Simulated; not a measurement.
Born–Oppenheimer molecular dynamics of Al2H4 (6 atoms, charge 0, multiplicity 1). It starts at the highest image of a converged band. Of that band: The profile has 2 maxima (images 2, 5) with wells between them (image 3): this band takes more than one step, which may be the mechanism or a detour left from its start path. A vibrational analysis at the climbing image gives one clearly imaginary mode, 358i cm⁻¹: a first-order saddle point.

The calculation used RKS PBE-D4/def2-SVP.

* ensemble: NVE (velocity Verlet)
* time step: 0.5 fs
* steps asked: 200
* starting velocities drawn for: 100 K
* seed: 11408

First frame:

```xyz
6
Properties=species:S:1:pos:R:3
Al -0.560 -0.842 -0.654
Al 0.586 1.200 0.057
H -2.107 -0.998 -0.256
H 0.359 -2.132 -0.921
H 0.439 0.129 1.353
H 1.325 2.579 0.374
```

Question: What does the run give?

Answer: All steps were run.

```yaml
steps_done: 200
time_covered: 100 fs
mean_temperature_over_the_second_half: 443 K
spread_of_the_potential_energy_over_the_second_half: 14.3 meV per atom
mean_potential_energy_of_the_second_half_above_the_start: -29.5 meV per atom
```

The conserved energy stayed within 0.027 meV per atom of its start (net change 0.004 meV per atom), so the integration is sound. The system heated up, since it started high on the potential surface and ran downhill. A run of 0.1 ps of so small a system gives no equilibrium averages. The orbitals stay closed-shell, which can raise the energy where a bond breaks towards radicals; this wasn't checked here.

Question: What happens to the structure?

Answer: The step under study would form Al1–H5 and break Al2–H5. These pairs go: Al1–H5 2.44 → 4.21 Å, Al2–H5 1.69 → 1.62 Å. In the last frame they stand as before the step (other bonds may differ from the relaxed reactants and products). It ends as one piece, Al2H4. Pairs count as bonded within 1.25 times the sum of covalent radii (0.12 Å more for H–H). Another seed would give other details.

Question: How do temperature and energy run in time?

Answer: 
```json
{"time (fs)": "0.0", "T (K)": "100", "potential energy less start (eV)": "0.000", "conserved less start (meV/atom)": "0.00"}
{"time (fs)": "8.0", "T (K)": "69", "potential energy less start (eV)": "0.016", "conserved less start (meV/atom)": "0.01"}
{"time (fs)": "16.0", "T (K)": "39", "potential energy less start (eV)": "0.031", "conserved less start (meV/atom)": "0.01"}
{"time (fs)": "24.0", "T (K)": "32", "potential energy less start (eV)": "0.035", "conserved less start (meV/atom)": "0.02"}
{"time (fs)": "32.0", "T (K)": "39", "potential energy less start (eV)": "0.032", "conserved less start (meV/atom)": "0.03"}
{"time (fs)": "40.0", "T (K)": "73", "potential energy less start (eV)": "0.014", "conserved less start (meV/atom)": "0.02"}
{"time (fs)": "48.0", "T (K)": "154", "potential energy less start (eV)": "-0.028", "conserved less start (meV/atom)": "0.02"}
{"time (fs)": "56.0", "T (K)": "289", "potential energy less start (eV)": "-0.098", "conserved less start (meV/atom)": "0.01"}
{"time (fs)": "64.0", "T (K)": "510", "potential energy less start (eV)": "-0.212", "conserved less start (meV/atom)": "0.00"}
{"time (fs)": "72.0", "T (K)": "674", "potential energy less start (eV)": "-0.297", "conserved less start (meV/atom)": "-0.01"}
{"time (fs)": "80.0", "T (K)": "628", "potential energy less start (eV)": "-0.273", "conserved less start (meV/atom)": "0.00"}
{"time (fs)": "88.0", "T (K)": "444", "potential energy less start (eV)": "-0.178", "conserved less start (meV/atom)": "0.01"}
{"time (fs)": "96.0", "T (K)": "221", "potential energy less start (eV)": "-0.062", "conserved less start (meV/atom)": "0.02"}
```

Run time: 5.5 min on 1 thread of Arm Neoverse N1 (shared host), peak memory 0.098 GiB.
